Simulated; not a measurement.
Input file:

```yaml
crystal:
  periodic: [false, false, false]
  atoms:
    - {symbol: Al, position_ang: [-0.015433, -0.009008, 0.209240]}
    - {symbol: P, position_ang: [-0.016266, -0.025151, -1.946113]}
    - {symbol: H, position_ang: [0.031698, 0.034159, 1.736873]}
basis:
  gaussian: {orbitals: cc-pVDZ}
magnetization: {spin_polarized: true, initial_magnetization: 1}
correlation: {method: ccsd_t, electrons: all}
accuracy: high
```

```sh
$ dft run in.yaml --threads 1 --pin off --events-out ev --progress --plain --max-ram 2393MiB
```

The program prints:

```
798 factors; integrals over basis functions are off by at most 3.2e-9 eV
mean field evaluation 1: about -15868.2243 eV, gradient 9.2e0 eV
mean field evaluation 2: about -15868.2273 eV, gradient 9.2e0 eV
mean field evaluation 4: about -15869.1781 eV, gradient 1.2e0 eV
mean field evaluation 8: about -15869.2141 eV, gradient 5.8e-2 eV
mean field evaluation 16: about -15869.2144 eV, gradient 1.4e-8 eV
mean field evaluation 32: about -15869.2145 eV, gradient 4.7e-2 eV
mean field evaluation 64: about -15869.2137 eV, gradient 5.0e-2 eV
mean field evaluation 96: about -15869.2144 eV, gradient 3.8e-4 eV
mean field evaluation 128: about -15869.2145 eV, gradient 9.1e-2 eV
mean field evaluation 160: about -15869.2147 eV, gradient 3.3e-2 eV
...
cycle   5  -5.15404823 eV  change   -9.9e-8 eV  update   1.2e-7
cycle   6  -5.15404825 eV  change   -1.8e-8 eV  update   6.9e-8
cycle   7  -5.15404826 eV  change   -1.3e-8 eV  update   4.2e-8
cycle   8  -5.15404825 eV  change    8.7e-9 eV  update   3.0e-8
cycle   9  -5.15404753 eV  change    7.2e-7 eV  update   1.5e-7
cycle  10  -5.15404743 eV  change    1.0e-7 eV  update   5.1e-8
cycle  11  -5.15404738 eV  change    5.4e-8 eV  update   2.0e-8
cycle  12  -5.15404737 eV  change    6.7e-9 eV  update   9.4e-9
cycle  13  -5.15404737 eV  change  -1.5e-10 eV  update   4.4e-9
cycle  14  -5.15404737 eV  change   7.3e-11 eV  update   2.2e-9
perturbative correction -0.21936063 eV, -0.0080613546 hartree
Total energy: -15874.58809342 eV, -583.3803522508 hartree
```

Ran on 1 thread of Intel Xeon, shared host: 78 s wall, 0.21 GiB peak host memory.
